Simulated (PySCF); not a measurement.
Isomers of C9H10N2, mass 146.084 u with the commonest isotopes. Level of theory: PBE0-D3(BJ)/def2-SVP geometry optimisation, gas phase (PySCF). One conformer each, none proved a minimum here; rigid rotors.

Question: Order these by rotational constant A, largest first.
A. `[CH3:1][CH2:2][c:3]1[cH:4][cH:5][cH:6][n:7]2[cH:8][cH:9][n:10][c:11]12` with C1–C2–C3–C4 107°
B. `CN(C)c1ccc(C#N)cc1` (DMABN)
C. `[CH3:1][CH2:2][n:3]1[n:4][cH:5][c:6]2[cH:7][cH:8][cH:9][cH:10][c:11]12` with C1–C2–N3–N4 -90°

Answer: B (3474 MHz), C (2147 MHz), A (1669 MHz).

Question: Order these by rotational constant C, largest first.
A. `[CH3:1][CH2:2][n:3]1[n:4][cH:5][c:6]2[cH:7][cH:8][cH:9][cH:10][c:11]12` with C1–C2–N3–N4 -90°
B. `CN(C)C1=CC=C(C#N)C=C1` (DMABN)
C. `[CH3:1][CH2:2][c:3]1[cH:4][cH:5][cH:6][n:7]2[cH:8][cH:9][n:10][c:11]12` with C1–C2–C3–C4 107°

Answer: C (734.1 MHz), A (699.1 MHz), B (500.0 MHz).

Question: Order these by out-of-plane moment Σ m c² = (Ia + Ib − Ic)/2, largest first.
A. `[CH3:1][CH2:2][n:3]1[n:4][cH:5][c:6]2[cH:7][cH:8][cH:9][cH:10][c:11]12` with C1–C2–N3–N4 -90°
B. `[CH3:1][CH2:2][c:3]1[cH:4][cH:5][cH:6][n:7]2[cH:8][cH:9][n:10][c:11]12` with C1–C2–C3–C4 107°
C. `c1c(C#N)ccc(N(C)C)c1` (DMABN)

Answer: A (22.85 u·Å²), B (19.34 u·Å²), C (3.22 u·Å²).

```tsv
SMILES	point group	Ia (u·Å²)	Ib (u·Å²)	Ic (u·Å²)	κ	μa (D)	μb (D)	μc (D)
CN(C)c1ccc(C#N)cc1	near C2v	145.46	871.66	1010.68	-0.95	7.65	0.00	0.00
CCc1cccn2ccnc12	C1	302.88	424.26	688.45	-0.02	1.35	2.42	0.42
CCn1ncc2ccccc21	C1	235.38	533.20	722.87	-0.66	0.14	1.74	0.00
```

Cost: 3 timed runs behind this (PBE0-D3(BJ)/def2-SVP geometry optimisation; inputs of 21 atoms) needed 62 s to 6.3 min of wall time each, on 1 to 2 threads of AMD EPYC 9R45 or Intel Xeon Platinum 8488C (where recorded). Some hosts were shared, so the times are rough.
